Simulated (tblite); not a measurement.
# C3H3Cl (SMILES ClC1=CC1) at GFN2-xTB

Aim: the energy change on altering one bond length of C3H3Cl at GFN2-xTB, from 2 runs. 

Program for the calculation: tblite 0.8.0.

14 further runs of the same task are left out: 14 set aside as unsound or not needed.

## (1) Starting point

C3H3Cl has 7 atoms, charge 0, and is taken as a singlet. As SMILES, `ClC1=CC1`. The shape was relaxed beforehand at GFN2-xTB.

Bond lengths: Cl1–C2 1.676 Å, C2–C3 1.299 Å, C2–C4 1.495 Å, C3–C4 1.517 Å, C3–H5 1.061 Å, C4–H6 1.084 Å, C4–H7 1.084 Å. Some angles: Cl1–C2–C3 151.0°, Cl1–C2–C4 143.7°, C3–C2–C4 65.3°, C2–C3–C4 63.6°, C2–C4–C3 51.1°, C2–C3–H5 151.3°, C4–C3–H5 145.1°, C2–C4–H6 119.6°, C2–C4–H7 119.6°, C3–C4–H6 119.6°.

## (2) Vibrational wavenumbers at GFN2-xTB

Input file input.xyz:

```xyz
7
start geometry
Cl    -1.617933    -1.811230    -0.312724
C     -0.420006    -0.672944    -0.032858
C      0.749633    -0.344846     0.426355
C     -0.061077     0.767439    -0.210443
H      1.664177    -0.590046     0.904532
H     -0.527363     1.517409     0.418394
H      0.212579     1.134219    -1.193255
```

Input file calc.py:

```python
# GFN2-xTB harmonic vibrations
import json
import numpy as np
from tblite.interface import Calculator
from tblite.interface import symbols_to_numbers
from ase.data import atomic_masses

symbols = list(map(str, np.loadtxt("input.xyz", skiprows=2, usecols=0, dtype=str, ndmin=1)))
numbers = np.array(symbols_to_numbers(symbols))
positions = np.loadtxt("input.xyz", skiprows=2, usecols=(1, 2, 3), ndmin=2) / 0.5291772

calc = Calculator("GFN2-xTB", numbers, positions, charge=0, uhf=0)
calc.set("verbosity", 0)
calc.set("accuracy", 0.01)
wfn = calc.singlepoint()
h = 0.005  # bohr
n = positions.size
H, D = np.zeros((n, n)), np.zeros((n, 3))
for a in range(n):
    g, d = [], []
    for sign in (1, -1):
        x = positions.ravel().copy()
        x[a] += sign * h
        calc.update(x.reshape(-1, 3))
        y = calc.singlepoint()
        g.append(y.get('gradient').ravel())
        d.append(y.get('dipole'))
    H[a], D[a] = (g[0] - g[1]) / (2 * h), (d[0] - d[1]) / (2 * h)
mass = np.repeat(atomic_masses[numbers], 3)
H = (H + H.T) / 2 / np.sqrt(np.outer(mass, mass))
# project out translations and rotations
com = positions - atomic_masses[numbers] @ positions / atomic_masses[numbers].sum()
T = [np.tile(v, len(numbers)) for v in np.eye(3)] + [np.cross(com, v).ravel() for v in np.eye(3)]
U, sv, _ = np.linalg.svd((np.array(T) * np.sqrt(mass)).T)
Q = U[:, (sv > 1e-3 * sv.max()).sum():]
w, V = np.linalg.eigh(Q.T @ H @ Q)
freq = np.sign(w) * np.sqrt(np.abs(w)) * 5140.487
inten = (((Q @ V).T / np.sqrt(mass)) @ D) ** 2
inten = inten.sum(axis=1) * 974.88
print(f"E = {wfn.get('energy'):.8f} Eh, max gradient {np.abs(wfn.get('gradient')).max():.2e} Eh/bohr")
print("mode   frequency/cm^-1   IR/(km/mol)")
for i, (v, s) in enumerate(zip(freq, inten), 1):
    print(f"{i:4d} {v:14.2f} {s:14.3f}")
zpe = freq[freq > 0].sum() / 2 / 219474.63
print(f"imaginary modes: {(freq < -10).sum()}, zero-point energy {zpe:.6f} Eh = {zpe * 627.5095:.4f} kcal/mol")
out = {k: np.asarray(wfn.get(k)).tolist() for k in ("energy", "gradient", "charges", "dipole", "orbital-energies", "orbital-occupations")}
out.update(symbols=symbols, positions=(positions * 0.529177210903).tolist(), frequencies=freq.tolist(), intensities=inten.tolist(), zpe=zpe)
json.dump(out, open("results.json", "w"))
```

On the command line:

```console
$ python calc.py
```

Standard output:

```text
E = -12.39919918 Eh, max gradient 2.84e-05 Eh/bohr
mode   frequency/cm^-1   IR/(km/mol)
   1         310.76          0.936
   2         313.03          1.415
   3         545.51          0.031
   4         642.29         20.560
   5         894.33          8.522
   6         949.10         15.606
   7         986.05          0.386
   8        1051.53         34.768
   9        1052.82          8.082
  10        1200.53          0.293
  11        1485.93          3.601
  12        1824.78         39.720
  13        3015.13         37.415
  14        3027.07         30.340
  15        3246.40          1.819
imaginary modes: 0, zero-point energy 0.046806 Eh = 29.3709 kcal/mol
```

Run time: 0.59 s. Hardware: 1 thread of Intel Xeon at 2.70GHz, shared host.

## (3) The distorted shape: energy and gradient at GFN2-xTB

Input file molecule.xyz:

```xyz
7

Cl    -1.476726    -2.037350    -0.501125
C     -0.280606    -0.897340    -0.221325
C      0.889324    -0.569710     0.237345
C      0.078804     0.543400    -0.399225
H      1.803204    -0.816760     0.716075
H     -0.527030     1.518360     0.418420
H      0.351924     0.909400    -1.382335
```

Input file calc.py:

```python
import json
import numpy as np
from ase.io import read
from tblite.ase import TBLite
from ase.units import kcal, mol as mol_
from ase.units import Debye

atoms = read("molecule.xyz")
start = atoms.get_positions()

atoms.calc = TBLite(method="GFN2-xTB", accuracy=0.1, spin_polarization=1.0)
print(f"Potential energy: {atoms.get_potential_energy() / (kcal / mol_):.6f} kcal/mol")
print(f"Dipole: {np.linalg.norm(atoms.get_dipole_moment()) / Debye:.4f} D")
print("Charges:", np.round(atoms.get_charges(), 4))
print("Forces (eV/angstrom):")
for a, F in zip(atoms, atoms.get_forces()):
    print(f"{a.symbol:<2} {F[0]:11.6f} {F[1]:11.6f} {F[2]:11.6f}")
json.dump(dict(energy=atoms.get_potential_energy(), forces=atoms.get_forces().tolist(), dipole=atoms.get_dipole_moment().tolist(), charges=atoms.get_charges().tolist(),
               symbols=atoms.get_chemical_symbols(), start=start.tolist(), final=atoms.positions.tolist()), open("results.json", "w"))
```

On the command line:

```console
$ python calc.py
```

Standard output:

```text
------------------------------------------------------------
  cycle        total energy    energy error   density error
------------------------------------------------------------
      1     -12.35002613662  -1.2490007E+01   1.0853668E-01
      2     -12.35424555085  -4.2194142E-03   7.3590727E-02
      3     -12.34535169163   8.8938592E-03   4.7597060E-02
      4     -12.36567743034  -2.0325739E-02   7.8926527E-03
      5     -12.36619524786  -5.1781752E-04   3.6456607E-03
      6     -12.36623698010  -4.1732242E-05   2.5798232E-03
      7     -12.36626917820  -3.2198098E-05   1.5630072E-03
      8     -12.36628843915  -1.9260949E-05   5.4554467E-04
      9     -12.36628953091  -1.0917582E-06   1.4874373E-04
     10     -12.36628958811  -5.7205476E-08   3.6648673E-05
     11     -12.36628959135  -3.2359466E-09   1.9121939E-05
     12     -12.36628959295  -1.5985488E-09   6.9928368E-06
     13     -12.36628959311  -1.6393109E-10   3.1922533E-06
     14     -12.36628959314  -2.8396840E-11   3.0624294E-07
------------------------------------------------------------

 total:                                   0.009 sec
Potential energy: -7759.963877 kcal/mol
Dipole: 0.7949 D
Charges: [-0.1129  0.1075 -0.0543 -0.0403  0.0789 -0.0283  0.0495]
Forces (eV/angstrom):
Cl    0.035994    0.016418    0.018491
C    -0.357090    0.363906   -0.102163
C     0.065980    0.474294    0.030585
C    -1.245013    1.583555    2.022942
H     0.008377   -0.009792    0.020248
H     1.687413   -2.687652   -2.311939
H    -0.195662    0.259271    0.321835
```

Run time: 1.1 s. Hardware: 1 thread of Intel Xeon at 2.70GHz, shared host.

## (4) Outcome

At GFN2-xTB:

| quantity | value |
| --- | --- |
| first shape: total energy | -12.39920 Eh |
| first shape: dipole moment | 0.71 D |
| first shape: HOMO energy | -10.69 eV |
| first shape: LUMO energy | -6.11 eV |
| first shape: HOMO–LUMO gap | 4.58 eV |
| first shape: largest force on an atom | 0.002 eV/Å |
| first shape: lowest harmonic wavenumber | 311 cm⁻¹ |
| first shape: highest harmonic wavenumber | 3246 cm⁻¹ |
| first shape: zero-point energy | 122.9 kJ/mol |
| distorted shape: total energy | -12.36629 Eh |
| distorted shape: dipole moment | 0.79 D |
| distorted shape: largest force on an atom | 3.926 eV/Å |
| energy change with the C4–H6 bond stretched from 1.084 to 1.409 Å | 0.896 eV |

In words: With the C4–H6 bond stretched from 1.084 to 1.409 Å the energy rises by 0.90 eV (86.4 kJ/mol). All 15 modes (first shape) are real, so the shape is a minimum at this level. Mulliken charges (first shape) run from -0.12 on Cl1 to +0.10 on C2. Mulliken charges (distorted shape) run from -0.11 on Cl1 to +0.11 on C2.
